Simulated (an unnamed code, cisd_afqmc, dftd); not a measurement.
Reaction: PH3 (phosphane, SMILES P) → PH3+ (parent SMILES P, doublet) + e-
Each species at its own B3LYP-D3(BJ)/def2-TZVP minimum (unnamed code).

Wanted: adiabatic ionisation energy (0 K, harmonic B3LYP-D3(BJ) zero-point energies), in eV. Radicals and triplets start from unrestricted determinants; spin-orbit coupling is neglected. Cores are frozen in correlated methods. Rows without X2C or -DK are non-relativistic. The Monte Carlo rows (phaseless AFQMC, CISD trial, step 0.005/hartree) carry one-sigma bars that omit the constraint's bias. Outlying blocks are dropped, and bars are widened where a walk drifts. Over all cases where full CI ran beside it in this data, AFQMC minus full CI had a median of +0.1 mEh and passed +0.4 mEh in a tenth of the cases. CBS(X,Y): correlation extrapolated as X^-3, Hartree-Fock from the larger set (Q,5: extrapolated as (X+1)exp(-9√X)). A bracket is a step between two methods taken in the basis named. The functionals are non-relativistic, so their misses hold any scalar relativity. Double hybrids freeze cores in their MP2 part. 'core' is core correlation in cc-pwCVTZ (1s frozen past Ne), 'X2C' scalar relativity in cc-pVTZ-DK, both at CCSD(T).

Measured: 9.87 eV (CCCBDB table in ASE).

| level | program | adiabatic ionisation energy (eV) | error against that value |
|---|---|---|---|
| HF/cc-pV(5+d)Z | unnamed code | 8.53 | -1.34 |
| r2SCAN-D3(BJ)/def2-TZVPD | unnamed code + dftd3 | 9.66 | -0.21 |
| PBE0-D4/def2-TZVPD | unnamed code + dftd4 | 9.72 | -0.15 |
| B2PLYP-D3(BJ)/def2-TZVPD | unnamed code + dftd3 | 9.70 | -0.17 |
| MP2/cc-pV(Q+d)Z | unnamed code | 9.70 | -0.17 |
| MP2/CBS(cc-pV(Q+d)Z,cc-pV(5+d)Z) | unnamed code | 9.77 | -0.10 |
| CCSD(T)/cc-pV(D+d)Z | unnamed code | 9.50 | -0.37 |
| CCSDT(Q)/cc-pV(D+d)Z | unnamed code | 9.51 | -0.36 |
| AFQMC/CISD/cc-pV(T+d)Z | cisd_afqmc | 9.75 ± 0.01 | -0.12 |
| CCSD(T)/CBS(cc-pV(Q+d)Z,cc-pV(5+d)Z) + [CCSDT(Q) - CCSD(T)]/cc-pV(T+d)Z + [CCSDTQ - CCSDT(Q)]/cc-pV(D+d)Z + core + X2C | unnamed code | 9.88 | 0.01 |
| CCSD(T)/CBS(cc-pV(Q+d)Z,cc-pV(5+d)Z) + [CCSDT(Q) - CCSD(T)]/cc-pV(Q+d)Z + [CCSDTQ - CCSDT(Q)]/cc-pV(D+d)Z + core + X2C | unnamed code | 9.88 | 0.01 |
